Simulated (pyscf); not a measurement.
**Four-centre exchange: `[CH3][SiH3]` + `[ClH]` -> `[SiH3][CH2][Cl]` + `[H][H]`**

Gas phase, singlet surface, charge 0. Bonds broken: C1–H10, H3–Cl9. Bonds formed: C1–Cl9, H3–H10. PySCF, gas phase, ωB97X-D3(BJ)/def2-SVP geometries.

Transition state (Å):

```xyz
10

C     -1.4858    -0.3951    -0.2687
Si    -0.2338     0.8894    -0.9197
H     -0.6170    -1.0406     1.2195
H     -1.5836    -1.3872    -0.7230
H     -2.3913    -0.0418     0.2373
H     -0.7267     2.2693    -0.7288
H      1.1657     0.5679    -0.5604
H     -0.3374     0.5918    -2.3990
Cl    -0.5817     0.9641     1.7921
H     -0.7216    -1.7379     0.8408
```

One imaginary mode, 1158i cm⁻¹; descent along it reached the two sides named.

| bond | change | reactant side (Å) | saddle | product side |
|---|---|---|---|---|
| C1–H10 | breaks | 1.106 | 1.902 | 3.6 |
| H3–Cl9 | breaks | 1.287 | 2.085 | 2.8 |
| C1–Cl9 | forms | 3.7 | 2.6 | 1.793 |
| H3–H10 | forms | 2.537 | 0.800 | 0.761 |

Electronic energies relative to the separated reactants (eV):

```csv
level,barrier,reaction energy,reverse barrier
ωB97X-D3(BJ)/def2-TZVP,4.29,+0.93,3.36
PBE/def2-TZVP,3.95,+0.96,2.99
r²SCAN/def2-TZVP,4.09,+0.98,3.11
B3LYP-D3(BJ)/def2-TZVP,4.05,+0.95,3.10
PBE0-D3(BJ)/def2-TZVP,4.20,+0.99,3.21
M06-2X/def2-TZVP,4.34,+0.91,3.43
ωB97M-D3(BJ)/def2-TZVP,4.29,+1.01,3.28
HF/def2-TZVP,4.70,+1.15,3.55
```

With ωB97M-D3(BJ)/def2-TZVP energies and thermal terms (ideal gas, 1 atm, RRHO with modes under 100 cm⁻¹ raised to 100, one conformer, R ln 2 for chiral ones without a mode under 150 cm⁻¹), in eV:

| T (K) | ΔH‡ | ΔG‡ | ΔH | ΔG |
|---|---|---|---|---|
| 298 | 4.17 | 4.55 | +0.91 | +0.95 |
| 600 | 4.20 | 4.93 | +0.94 | +0.99 |
| 900 | 4.23 | 5.30 | +0.96 | +1.01 |
| 1200 | 4.26 | 5.65 | +0.98 | +1.02 |

The same reactants have a lower exit, to H₃C–SiH₂–Cl + H₂ (barrier +1.47 eV at ωB97M-D3(BJ)/def2-TZVP, against +4.29 eV here). H₃Si–CH₂–Cl lies 1.86 eV over its isomer H₃C–SiH₂–Cl (electronic energy, ωB97M-D3(BJ)/def2-TZVP). One saddle was located; it need not be the lowest between these sides.
